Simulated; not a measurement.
A set of cells, compared by their volume per atom.

Cell A: BN (zinc blende, F-43m), 2 atoms in the cell, k-point mesh 16×16×16 on the run's own vectors.
```
CELL_PARAMETERS angstrom
      0.00000     1.80293     1.80293
      1.80293     0.00000     1.80293
      1.80293     1.80293     0.00000
ATOMIC_POSITIONS crystal
  B  0.00000 0.00000 0.00000
  N  0.25000 0.25000 0.25000
```

Cell B: BN (wurtzite, P6₃mc), 4 atoms in the cell, k-point mesh 18×18×8 on the run's own vectors.
```
CELL_PARAMETERS angstrom
      2.54117     0.00000     0.00000
     -1.27059     2.20072     0.00000
      0.00000     0.00000     4.20286
ATOMIC_POSITIONS crystal
  B  0.66667 0.33333 0.99976
  B  0.33333 0.66667 0.49976
  N  0.66667 0.33333 0.62524
  N  0.33333 0.66667 0.12524
```

Cell C: BN (R3m), 2 atoms in the cell; this is a cell whose start was taken from, or built on, an entry of a structure database, and that this text hasn't matched to a measured one, k-point mesh 16×16×16 on the run's own vectors.
```
CELL_PARAMETERS angstrom
     -1.25275     2.16982     0.00000
     -2.50549     0.00000     0.00000
     -1.25275     0.72327     3.29608
ATOMIC_POSITIONS crystal
  B  0.00030 0.00030 0.99909
  N  0.66726 0.66726 0.99821
```

Cell D: BN (P6₃/mmc), 4 atoms in the cell; this is a cell whose start was taken from, or built on, an entry of a structure database, and that this text hasn't matched to a measured one, k-point mesh 18×18×6 on the run's own vectors.
```
BN
1.0
    2.50515     0.00000     0.00000
   -1.25257     2.16952     0.00000
    0.00000     0.00000     7.09844
B N
2 2
Cartesian
  1.25257   0.72317   5.32383
  0.00000   1.44635   1.77461
  0.00000   0.00000   5.32383
  0.00000   0.00000   1.77461
```

Plane-wave PAW calculations with the program, its PAW set soft_1. Each column's cells are at rest at that level. The structures are the rest points that the relaxations reached, not proven lowest. The meshes named are those of the closing points.

Values (Å³):

| system | PBE+D3(BJ) | r2SCAN+D4 (own geometry) |
|---|---|---|
| A | 5.86 | 5.84 |
| B | 5.88 | 5.86 |
| C | 8.96 | 8.89 |
| D | 9.64 | 9.55 |

With PBE+D3(BJ) the value is lowest for A and highest for D. With r2SCAN+D4 (own geometry) the value is lowest for A and highest for D.
